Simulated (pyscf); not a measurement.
HO–Si(OH)(OH)–O–CH(F)–F → O=C(F)–F + HO–SiH(OH)–OH (elimination; singlet surface; C–H, O–Si broken, H–Si formed). PySCF, gas phase, ωB97X-D3(BJ)/def2-SVP geometries. Energies in eV from the reactant's lowest minimum found.

```json
[
 {"level": "PBE/def2-TZVP", "barrier": "2.46", "reaction energy": "+1.58"},
 {"level": "r²SCAN/def2-TZVP", "barrier": "2.67", "reaction energy": "+1.86"},
 {"level": "PBE0-D3(BJ)/def2-TZVP", "barrier": "?", "reaction energy": "+1.88"},
 {"level": "M06-2X/def2-TZVP", "barrier": "3.10", "reaction energy": "+2.09"},
 {"level": "ωB97M-D3(BJ)/def2-TZVP", "barrier": "2.88", "reaction energy": "+1.85"},
 {"level": "HF/def2-TZVP", "barrier": "?", "reaction energy": "?"}
]
```

Problem. Some entries are withheld; supply them.

Solution. 
- PBE0-D3(BJ)/def2-TZVP, barrier: 2.76
- HF/def2-TZVP, barrier: 3.60
- HF/def2-TZVP, reaction energy: +1.76

The functionals in the table span 0.64 eV in this barrier, from PBE to M06-2X. On the product side the descent ends in a complex (not fully relaxed), 0.26 eV under the separated species and 1.29 eV under the saddle at ωB97X-D3(BJ)/def2-TZVP. This is the saddle that the search found; another between the same sides may lie lower.
